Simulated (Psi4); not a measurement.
# [OF2]+ (SMILES F[O+]F) at UPBE/def2-TZVPD (sweep point 7)

Aim: the vertical electron affinity of [OF2]+ at UPBE/def2-TZVPD (sweep point 7), from 2 runs. 

Program for the calculation: Psi4 1.11.

4 further runs of the same task are left out: 4 set aside as unsound or not needed.

## Step 1: Starting point

The species is [OF2]+ (3 atoms), meant as a doublet with charge +1. SMILES: `F[O+]F`. The shape is that of a GFN2-xTB optimisation.

Bond lengths: F1–O2 1.287 Å, O2–F3 1.287 Å. Angles: F1–O2–F3 110.7°.

## Step 2: The energy at UPBE/def2-TZVPD (sweep point 7)

Input file input.in:

```
memory 1.6 GB

molecule {
  1 2
  F      1.75427056    -0.56572731     0.90506543
  O      0.00113384     0.91636599     0.10096807
  F     -1.75540439    -0.35061979    -1.00605239
  units au
  symmetry c1
}

set reference uks
set puream true
set scf_type pk
set dft_radial_points 150
set dft_spherical_points 974
set maxiter 150

energy_value, wavefunction = energy('pbe/def2-TZVPD', return_wfn=True)
print_variables()
```

Command:

```sh
$ psi4 input.in input.out -n 1
```

input.out:

```text
[...]
  Running in c1 symmetry.
[...]
  Nuclear repulsion =   79.441141833396102
[...]
  Multiplicity = 2
[...]
  Nalpha       = 13
  Nbeta        = 12
[...]
    Number of basis functions: 120
[...]
   @UKS iter   1:  -274.02975471504595    5.05332e-01   3.35573e-03 ADIIS/DIIS
[...]
   @UKS iter   9:  -274.08495546595299   -1.45569e-08   2.93707e-07 DIIS
[...]
   @S^2 Observed:                7.514751077E-01
[...]
    Orbital Energies [Eh]
    ---------------------
    Alpha Occupied:
       1A    -24.762214     2A    -24.762192     3A    -19.439088
       4A     -1.739000     5A     -1.578946     6A     -1.245987
       7A     -1.008904     8A     -0.948631     9A     -0.941745
      10A     -0.809155    11A     -0.775262    12A     -0.767726
      13A     -0.688766
    Alpha Virtual:
      14A     -0.476778    15A     -0.414861    16A     -0.193430
      17A     -0.135418    18A     -0.130065    19A     -0.129370
      20A     -0.063725    21A     -0.059576    22A     -0.052891
      23A     -0.045802    24A     -0.043462    25A      0.025026
[...]
  @UKS Final Energy:  -274.08495546595299
   => Energetics <=
    Nuclear Repulsion Energy =             79.4411418333961024
    One-Electron Energy =                -528.5574831939095475
    Two-Electron Energy =                 203.7060613889634055
    DFT Exchange-Correlation Energy =     -28.6746754944029476
    Empirical Dispersion Energy =           0.0000000000000000
    VV10 Nonlocal Energy =                  0.0000000000000000
    Total Energy =                       -274.0849554659529872
[...]
 Multipole Moments:
 ------------------------------------------------------------------------------------
     Multipole            Electronic (a.u.)      Nuclear  (a.u.)        Total (a.u.)
 ------------------------------------------------------------------------------------
 L = 1.  Multiply by 2.5417464519 to convert [e a0] to [Debye]
 Dipole X            :         -0.0138200            0.0222006            0.0083806
 Dipole Y            :         -0.2544966            0.4108900            0.1563933
 Dipole Z            :          0.0000000           -0.0000000            0.0000000
 Magnitude           :                                                    0.1566177
[...]
```

It took 27 s on 1 thread of Intel Xeon Platinum 8488C (Sapphire Rapids), shared host; peak memory 0.75 GiB.

## Step 3: Singlet neutral OF2 at the same level

Input file input.inp:

```
memory 1.6 GB

molecule m {
  0 1
  F      1.75427056    -0.56572731     0.90506543
  O      0.00113384     0.91636599     0.10096807
  F     -1.75540439    -0.35061979    -1.00605239
  units bohr
  symmetry c1
}

set {
  basis def2-TZVPD
  reference rks
  puream true
  scf_type pk
  dft_radial_points 150
  dft_spherical_points 974
}

energy_value, wavefunction = energy('pbe', return_wfn=True)
```

Command:

```sh
$ psi4 -n 1 input.inp input.out
```

input.out:

```text
[...]
  Running in c1 symmetry.
[...]
  Nuclear repulsion =   79.441141833396102
[...]
  Multiplicity = 1
[...]
  Nalpha       = 13
  Nbeta        = 13
[...]
    Number of basis functions: 120
[...]
   @RKS iter   1:  -274.49061586478354    4.44706e-02   2.80915e-03 DIIS/ADIIS
[...]
   @RKS iter   7:  -274.51982688448749   -2.51335e-08   3.77356e-07 DIIS
[...]
    Orbital Energies [Eh]
    ---------------------
    Doubly Occupied:
       1A    -24.344053     2A    -24.344026     3A    -18.945625
       4A     -1.324505     5A     -1.181585     6A     -0.836194
       7A     -0.614414     8A     -0.545455     9A     -0.521753
      10A     -0.411837    11A     -0.400948    12A     -0.381448
      13A     -0.245821
[...]
  @RKS Final Energy:  -274.51982688448749
   => Energetics <=
    Nuclear Repulsion Energy =             79.4411418333961024
    One-Electron Energy =                -538.9343547085394448
    Two-Electron Energy =                 214.1305632044152958
    DFT Exchange-Correlation Energy =     -29.1571772137594643
    Empirical Dispersion Energy =           0.0000000000000000
    VV10 Nonlocal Energy =                  0.0000000000000000
    Total Energy =                       -274.5198268844874860
[...]
 Multipole Moments:
 ------------------------------------------------------------------------------------
     Multipole            Electronic (a.u.)      Nuclear  (a.u.)        Total (a.u.)
 ------------------------------------------------------------------------------------
 L = 1.  Multiply by 2.5417464519 to convert [e a0] to [Debye]
 Dipole X            :         -0.0219950            0.0222006            0.0002057
 Dipole Y            :         -0.4061483            0.4108900            0.0047417
 Dipole Z            :         -0.0000000           -0.0000000           -0.0000000
 Magnitude           :                                                    0.0047462
[...]
```

Wall time 16 s (1 thread of Intel Xeon Platinum 8488C (Sapphire Rapids), shared host); peak memory 0.75 GiB.

## Step 4: What came out

Level: UPBE/def2-TZVPD (sweep point 7).

```
                                           quantity          value
                       doublet [OF2]+: total energy  -274.08496 Eh
 doublet [OF2]+: HOMO energy (highest over α and β)      -18.74 eV
  doublet [OF2]+: LUMO energy (lowest over α and β)      -17.04 eV
                               doublet [OF2]+: ⟨S²⟩          0.751
                  singlet neutral OF2: total energy  -274.51983 Eh
                 singlet neutral OF2: dipole moment         0.01 D
                   singlet neutral OF2: HOMO energy       -6.69 eV
                   singlet neutral OF2: LUMO energy       -1.88 eV
                 singlet neutral OF2: HOMO–LUMO gap        4.81 eV
vertical electron affinity (to the singlet neutral)      11.833 eV
```

What this shows: At fixed nuclei the extra electron is bound by 11.83 eV (1142 kJ/mol).
